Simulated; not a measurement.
Input file:

```yaml
crystal:
  periodic: [false, false, false]
  atoms:
    - {symbol: Br, position_ang: [0.000000, -0.027447, 0.002959]}
    - {symbol: H, position_ang: [0.000000, 1.202929, -1.283344]}
    - {symbol: H, position_ang: [0.000000, 0.972928, 1.048806]}
basis:
  gaussian: {orbitals: "6-31G*"}
total_charge: 1
magnetization: {spin_polarized: true, initial_magnetization: 0}
correlation: {method: bccd_t, electrons: outside_noble_gas}
```

```sh
$ dft run in.yaml --threads 1 --pin off --events-out ev --progress --plain --max-ram 2393MiB
```

Output:

```
395 factors; integrals over basis functions are off by at most 6.5e-4 eV
mean field evaluation 1: about -70010.1209 eV, gradient 1.3e1 eV
mean field evaluation 2: about -70010.1315 eV, gradient 1.3e1 eV
mean field evaluation 4: about -70011.2719 eV, gradient 1.2e0 eV
mean field evaluation 8: about -70011.2858 eV, gradient 1.9e-5 eV
mean field evaluation 16: about -70011.2838 eV, gradient 4.0e-1 eV
mean field -70011.28578361 eV, -2572.8672971936 hartree, gradient 2.4e-6 eV, S^2 0.000000; 2 other end points of the search recorded, 0 dependent functions left out
14 core orbitals not correlated: weight in the atoms' cores, before any rotation towards them, 1.000 or more for the frozen orbitals, at most 0.000 for the correlated occupied ones
reference -70011.28578361 eV, -2572.8672971936 hartree; 4, 4 occupied and 21, 21 virtual orbitals, 395 factors
second order -3.42486658 eV of doubles, -0.00000000 eV of singles
cycle   1  -3.83777997 eV  change   -4.1e-1 eV  update   5.0e-2
cycle   2  -3.99781699 eV  change   -1.6e-1 eV  update   2.1e-2
cycle   3  -4.00943901 eV  change   -1.2e-2 eV  update   5.2e-3
cycle   4  -4.00998284 eV  change   -5.4e-4 eV  update   1.4e-3
cycle   5  -4.00965648 eV  change    3.3e-4 eV  update   5.8e-4
cycle   6  -4.00951443 eV  change    1.4e-4 eV  update   1.8e-4
cycle   7  -4.00950718 eV  change    7.2e-6 eV  update   5.3e-5
cycle   8  -4.00950918 eV  change   -2.0e-6 eV  update   1.3e-5
cycle   9  -4.00950645 eV  change    2.7e-6 eV  update   3.5e-6
perturbative correction -0.08417150 eV, -0.0030932455 hartree
Total energy: -70015.37946156 eV, -2573.0177370834 hartree
```

Ran on 1 thread of Arm Neoverse V2, shared host: 0.81 s wall, 0.15 GiB peak host memory.
